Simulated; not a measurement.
Working through a single point from an input written key by key of C4H6Cl2, SMILES C/C=C(/Cl)CCl

Program: the program's Python interface.

Input file `c4h6cl2.yaml`:
```yaml
crystal:
  periodic: [false, false, false]
  atoms:
    - { symbol: C, position_ang: [-1.6505, -0.0965, -0.2378] }
    - { symbol: C, position_ang: [-0.5361, 0.8897, -0.0995] }
    - { symbol: C, position_ang: [0.7695, 0.6137, 0.0637] }
    - { symbol: Cl, position_ang: [1.8796, 1.947, 0.214] }
    - { symbol: C, position_ang: [1.4148, -0.7397, 0.0829] }
    - { symbol: Cl, position_ang: [1.5942, -1.3211, 1.7538] }
    - { symbol: H, position_ang: [-1.3293, -1.1329, -0.1109] }
    - { symbol: H, position_ang: [-2.1123, 0.0015, -1.225] }
    - { symbol: H, position_ang: [-2.4157, 0.1068, 0.5182] }
    - { symbol: H, position_ang: [-0.8519, 1.9323, -0.1156] }
    - { symbol: H, position_ang: [0.8295, -1.4825, -0.4662] }
    - { symbol: H, position_ang: [2.4081, -0.7183, -0.3775] }
basis:
  gaussian: { orbitals: def2-SVP }
correlation:
  method: mp2
```

Run as a notebook:

In [1]:
```python
import dft as az
```

In [2]:
```python
session = az.Session.from_deck("c4h6cl2.yaml")
r = session.plan(threads=1).execute().report
```

In [3]:
```python
for key in ("converged", "free_energy_ev", "reference_energy_ev", "n_frozen", "n_occupied", "n_virtual"):
    print(f"{key:22s} {r[key]}")
symbols = ["C", "C", "C", "Cl", "C", "Cl", "H", "H", "H", "H", "H", "H"]
print("correlation energy", round(r["free_energy_ev"] - r["reference_energy_ev"], 5), "eV")
cluster = r["correlation"].get("coupled_cluster")
if cluster:
    print("cycles", cluster["cycles"], " T1 diagnostic", round(cluster["t1_diagnostic"], 4), " largest double", round(cluster["largest_double"], 4))
field = r["mean_field"]
print("<S^2> =", round(abs(field["state"]["spin_squared"]), 4), " all-electron relativity setting:", field["relativity"])
print("passes:", field["passes"])
if "symmetry" in field:
    print("occupied orbitals by irrep:", field["symmetry"]["occupied"])
```
```text
converged              True
free_energy_ev         -29234.600229357337
reference_energy_ev    -29212.32044582324
n_frozen               14
n_occupied             [18, 18]
n_virtual              [90, 90]
correlation energy -22.27978 eV
<S^2> = 0.0  all-electron relativity setting: none
passes: {'evaluations': 10, 'products': 29}
occupied orbitals by irrep: [{'A': 32}, {'A': 32}]
```

Reading the output:
- Total energies depend on the basis set; only differences at equal settings carry meaning.
- The geometry is a force-field or estimated start, not a minimum of this method, and the basis set is short of its limit.
- Timing: 3.3 s on 1 thread of Arm Neoverse V2 (shared host), peak memory 0.33 GiB.
